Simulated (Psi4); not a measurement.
# HF/def2-TZVPD (sweep point 8) run of C2H2FN (fluoroacetonitrile)

Aim: the vertical singlet–triplet gap of C2H2FN (fluoroacetonitrile) at HF/def2-TZVPD (sweep point 8), from 2 runs. 

The calculation is run with Psi4 1.11.

6 further runs of the same task are left out: 4 that didn't finish, 2 set aside as unsound or not needed.

## 1. The structure to begin with

The species is C2H2FN (6 atoms), meant as a singlet with charge 0. SMILES: `N#CCF`. The coordinates come from a PBE0-D4/def2-TZVP relaxation.

Bond lengths: N1–C2 1.148 Å, C2–C3 1.461 Å, C3–F4 1.369 Å, C3–H5 1.094 Å, C3–H6 1.094 Å. Angles: N1–C2–C3 178.6°, C2–C3–F4 110.8°, C2–C3–H5 109.3°, C2–C3–H6 109.3°, F4–C3–H5 109.1°, F4–C3–H6 109.1°, H5–C3–H6 109.3°.

## 2. The energy at HF/def2-TZVPD (sweep point 8)

Input file calc.inp:

```
memory 1600 mb

molecule geom {
  0 1
  N     -1.529900    -1.437900     0.378100
  C     -0.705300    -0.665400     0.173900
  C      0.326600     0.340600    -0.065100
  F      1.299700    -0.150000    -0.893200
  H      0.778700     0.627700     0.888400
  H     -0.127700     1.220900    -0.528300
  symmetry c1
}

set {
  puream true
  scf_type direct
}

e_tot, wfn = energy("scf/def2-TZVPD", return_wfn=True)
```

On the command line:

```console
$ psi4 -n 1 calc.inp calc.out
```

calc.out:

```text
[...]
  Running in c1 symmetry.
[...]
  Nuclear repulsion =  100.217958129320351
[...]
  Multiplicity = 1
[...]
  Nalpha       = 15
  Nbeta        = 15
[...]
    Number of basis functions: 169
[...]
   @DF-RHF iter   1:  -230.76549836271664   -9.56707e-01   2.56339e-03 ADIIS/DIIS
[...]
   @RHF iter  10:  -230.85833624926022   -1.72403e-07   5.33313e-07 DIIS
[...]
    Orbital Energies [Eh]
    ---------------------
    Doubly Occupied:
       1A    -26.325847     2A    -15.596304     3A    -11.382594
       4A    -11.292038     5A     -1.641578     6A     -1.244913
       7A     -1.046933     8A     -0.788266     9A     -0.757167
      10A     -0.742608    11A     -0.631568    12A     -0.599634
      13A     -0.573895    14A     -0.496967    15A     -0.484894
[...]
  @RHF Final Energy:  -230.85833624926022
   => Energetics <=
    Nuclear Repulsion Energy =            100.2179581293203512
    One-Electron Energy =                -514.9421663178331983
    Two-Electron Energy =                 183.8658719392526564
    Total Energy =                       -230.8583362492602191
[...]
 Multipole Moments:
 ------------------------------------------------------------------------------------
     Multipole            Electronic (a.u.)      Nuclear  (a.u.)        Total (a.u.)
 ------------------------------------------------------------------------------------
 L = 1.  Multiply by 2.5417464519 to convert [e a0] to [Debye]
 Dipole X            :          1.1107301           -0.6015948            0.5091353
 Dipole Y            :         -1.0135348            2.2723839            1.2588491
 Dipole Z            :         -1.1352021            1.3365454            0.2013433
 Magnitude           :                                                    1.3727560
[...]
```

It took 13 s on 1 thread of Intel Xeon Platinum 8488C (Sapphire Rapids), shared host; peak memory 0.27 GiB.

## 3. The triplet

Input file c2h2fn.inp:

```
memory 1600 MB

molecule {
  0 3
  N     -1.529900    -1.437900     0.378100
  C     -0.705300    -0.665400     0.173900
  C      0.326600     0.340600    -0.065100
  F      1.299700    -0.150000    -0.893200
  H      0.778700     0.627700     0.888400
  H     -0.127700     1.220900    -0.528300
  units angstrom
  symmetry c1
}

set basis def2-TZVPD
set reference uhf
set puream true
set scf_type direct
set maxiter 150

E, wfn = energy("scf", return_wfn=True)
print_variables()
```

On the command line:

```console
$ psi4 -n 1 c2h2fn.inp c2h2fn.out
```

c2h2fn.out:

```text
[...]
  Running in c1 symmetry.
[...]
  Nuclear repulsion =  100.217958129320351
[...]
  Multiplicity = 3
[...]
  Nalpha       = 16
  Nbeta        = 14
[...]
    Number of basis functions: 169
[...]
   @DF-UHF iter   1:  -230.40066029462804   -5.91868e-01   2.85776e-03 ADIIS/DIIS
[...]
   @UHF iter  14:  -230.63625040327128   -2.32185e-07   7.02297e-07 DIIS
[...]
   @S^2 Observed:                2.021692200E+00
[...]
    Orbital Energies [Eh]
    ---------------------
    Alpha Occupied:
       1A    -26.294672     2A    -15.617672     3A    -11.369155
       4A    -11.317573     5A     -1.622109     6A     -1.343472
       7A     -1.045135     8A     -0.789793     9A     -0.742548
      10A     -0.741184    11A     -0.650464    12A     -0.629679
      13A     -0.620567    14A     -0.591147    15A     -0.551032
      16A     -0.248214
    Alpha Virtual:
      17A      0.058796    18A      0.096294    19A      0.110336
      20A      0.121124    21A      0.124530    22A      0.162731
      23A      0.170422    24A      0.173086    25A      0.184958
[...]
  @UHF Final Energy:  -230.63625040327128
   => Energetics <=
    Nuclear Repulsion Energy =            100.2179581293203512
    One-Electron Energy =                -514.7478541161685826
    Two-Electron Energy =                 183.8936455835769834
    Total Energy =                       -230.6362504032712764
  UHF NO Occupations:
  HONO-2 :   14  A 1.9953513
  HONO-1 :   15  A 1.0000000
[...]
 Multipole Moments:
 ------------------------------------------------------------------------------------
     Multipole            Electronic (a.u.)      Nuclear  (a.u.)        Total (a.u.)
 ------------------------------------------------------------------------------------
 L = 1.  Multiply by 2.5417464519 to convert [e a0] to [Debye]
 Dipole X            :          0.7319328           -0.6015948            0.1303380
 Dipole Y            :         -1.2983210            2.2723839            0.9740629
 Dipole Z            :         -1.0120866            1.3365454            0.3244588
 Magnitude           :                                                    1.0349203
[...]
```

It took 14 s on 1 thread of Intel Xeon Platinum 8488C (Sapphire Rapids), shared host; peak memory 0.28 GiB.

## 4. Summary of results

Level: HF/def2-TZVPD (sweep point 8).

| quantity | value |
| --- | --- |
| singlet: total energy | -230.85834 Eh |
| singlet: dipole moment | 3.49 D |
| singlet: HOMO energy | -13.19 eV |
| singlet: LUMO energy | 1.56 eV |
| singlet: HOMO–LUMO gap | 14.75 eV |
| triplet: total energy | -230.63625 Eh |
| triplet: dipole moment | 2.63 D |
| triplet: HOMO energy (highest over α and β) | -6.75 eV |
| triplet: LUMO energy (lowest over α and β) | -1.48 eV |
| triplet: ⟨S²⟩ | 2.022 |
| vertical energy of the triplet above the singlet | 6.043 eV |

What this shows: At this shape the triplet lies 6.04 eV (139 kcal/mol) above the singlet.
